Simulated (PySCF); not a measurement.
# CH3B (SMILES B[CH]) at NEVPT2(4,4)/STO-3G

What is the energy change on altering one bond length of CH3B at NEVPT2(4,4)/STO-3G? The job is set up through a Python script.

Program for the calculation: PySCF 2.14.0.

8 further runs of the same task are left out: 8 set aside as unsound or not needed.

### Step 1. The system as given

CH3B has 5 atoms, charge 0, and is taken as a triplet. SMILES: `B[CH]`. The coordinates come from a GFN2-xTB relaxation.

Bond lengths: B1–C2 1.463 Å, B1–H3 1.182 Å, B1–H4 1.174 Å, C2–H5 1.068 Å. Angles: B1–C2–H5 150.8°, C2–B1–H3 120.4°, C2–B1–H4 121.9°, H3–B1–H4 117.7°.

### Step 2. The energy at NEVPT2(4,4)/STO-3G

Contents of calc.py:

```python
import numpy
from pyscf import gto, scf, mp, mcscf, mrpt

mol = gto.M(
    atom='''
B   -0.352450  -0.401400  -0.071360
C    0.507540   0.779550  -0.141970
H   -0.308550  -1.118250   0.866820
H   -1.104620  -0.672740  -0.931370
H    1.258080   1.412850   0.277880
''',
    max_memory=1860,
    verbose=3,
    spin=2,
    basis='sto-3g',
    charge=0,
)

mf = scf.ROHF(mol)
mf.conv_tol = 1e-10
mf.kernel()
if not mf.converged:
    mf = mf.newton().run(mf.mo_coeff, mf.mo_occ)

pt = mp.MP2(scf.addons.convert_to_uhf(mf)).run()
noons, natorbs = mcscf.addons.make_natural_orbitals(pt)
print('natural occupations', numpy.round(noons[:40], 4))
cas = mcscf.CASSCF(mf, 4, 4)
cas.fix_spin_(ss=2.0)
cas.natorb = True
cas.kernel(natorbs)
e_pt2 = mrpt.NEVPT(cas).kernel()
etot = cas.e_tot + e_pt2
print('Final energy', etot)
```

Command:

```sh
$ OMP_NUM_THREADS=1 python calc.py
```

The program printed:

```text
converged SCF energy = -63.3900698761758
E(UMP2) = -63.4474309634947  E_corr = -0.0573610873188784
E(SCS-UMP2) = -63.4536044924876  E_corr = -0.0635346163118042
natural occupations [2.     1.9999 1.9921 1.9902 1.9898 1.9885 1.0001 0.9963 0.0114 0.0091
 0.0084 0.0074 0.0068]
CASSCF energy = -63.4027866659337
CASCI E = -63.4027866659337  E(CI) = -5.20553743843546  S^2 = 2.0000000
Sr    (-1)',   E = -0.00717995186525
Si    (+1)',   E = -0.00122340084076
Sijrs (0)  ,   E = -0.02633277870217
Sijr  (+1) ,   E = -0.00378542020317
Srsi  (-1) ,   E = -0.00368349035018
Srs   (-2) ,   E = -0.00092216751215
Sij   (+2) ,   E = -0.00070340932475
Sir   (0)' ,   E = -0.00794845111510
Nevpt2 Energy = -0.051779069913511
Final energy -63.454565735847176
```

Run time: 0.82 s. Hardware: 1 thread of Arm Neoverse V2, shared host; peak memory 0.12 GiB.

### Step 3. The distorted shape, same level

Contents of job.py:

```python
import numpy
from pyscf import gto, scf, mp, mcscf, mrpt

mol = gto.M(
    atom='''
B        0.249314      -0.184318       0.616680
C        1.109304       0.996632       0.546070
H        0.293214      -0.901168       1.554860
H       -1.104620      -0.672740      -0.931370
H        1.859844       1.629932       0.965920
''',
    max_memory=1860,
    basis='sto-3g',
    spin=2,
    verbose=3,
)

calc0 = scf.ROHF(mol)
calc0.conv_tol = 1e-10
calc0.kernel()
if not calc0.converged:
    calc0 = calc0.newton().run(calc0.mo_coeff, calc0.mo_occ)

pt = mp.MP2(scf.addons.convert_to_uhf(calc0)).run()
noons, natorbs = mcscf.addons.make_natural_orbitals(pt)
print('natural occupations', numpy.round(noons[:40], 4))
cas = mcscf.CASSCF(calc0, 4, 4)
cas.fix_spin_(ss=2.0)
cas.natorb = True
cas.kernel(natorbs)
e_pt2 = mrpt.NEVPT(cas).kernel()
etot = cas.e_tot + e_pt2
print(f'total energy: {etot:.8f} hartree')
```

Command:

```sh
$ OMP_NUM_THREADS=1 python job.py
```

The program printed:

```text
converged SCF energy = -63.1815778518343
E(UMP2) = -63.271666788815  E_corr = -0.0900889369807071
E(SCS-UMP2) = -63.2823481140952  E_corr = -0.100770262260878
natural occupations [2.     1.9999 1.9915 1.989  1.9868 1.9288 1.0005 0.995  0.0706 0.0123
 0.0095 0.0084 0.0078]
CASSCF energy = -63.2595231997327
CASCI E = -63.2595231997327  E(CI) = -3.34232689870696  S^2 = 2.0000000
Sr    (-1)',   E = -0.00214485924977
Si    (+1)',   E = -0.00087721487928
Sijrs (0)  ,   E = -0.02611899760258
Sijr  (+1) ,   E = -0.00363825436351
Srsi  (-1) ,   E = -0.00927568344428
Srs   (-2) ,   E = -0.00073037638338
Sij   (+2) ,   E = -0.00023730366213
Sir   (0)' ,   E = -0.01156168090160
Nevpt2 Energy = -0.054584370486525
total energy: -63.31410757 hartree
```

Run time: 0.64 s. Hardware: 1 thread of Arm Neoverse V2, shared host; peak memory 0.12 GiB.

### Step 4. Results

Level: NEVPT2(4,4)/STO-3G.

| quantity | value |
| --- | --- |
| first shape: total energy | -63.45457 Eh |
| first shape: dipole moment (Hartree–Fock density) | 0.86 D |
| distorted shape: total energy | -63.31411 Eh |
| distorted shape: dipole moment (Hartree–Fock density) | 1.72 D |
| energy change with the B1–H4 bond stretched from 1.174 to 2.114 Å | 3.822 eV |

What this shows: With the B1–H4 bond stretched from 1.174 to 2.114 Å the energy rises by 3.82 eV (369 kJ/mol). The first shape isn't relaxed at this level, so the change isn't measured from a minimum. The minimal basis adds a large error of its own. Mulliken charges (first shape) of the mean-field density run from -0.13 on C2 to +0.20 on B1; they depend strongly on the basis.
